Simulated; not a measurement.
Stretching the S1–O2 bond in SO (multiplicity 3 held). Energies count from the point at 1.490 Å.


Active spaces are followed from rest. Full CI gives the lowest state of the spin. Curves can end on different states.

Cores are frozen in the correlated methods.

Run with an electronic-structure code (Gaussian orbitals). Values without a source in brackets are computed.

**Question.** Predict the energy at R = 5.960 Å from FCI/6-31G.

**Answer.** 51.0 kcal/mol

**Question.** What energy at R = 5.960 Å does FIC-MRCISD on CASSCF(12,8)/6-31G give?

**Answer.** 48.7 kcal/mol

**Question.** Give the energy at R = 5.960 Å at the level FIC-MRCISD+Q on CASSCF(12,8)/6-31G.

**Answer.** 49.6 kcal/mol

The program is a first-principles code.
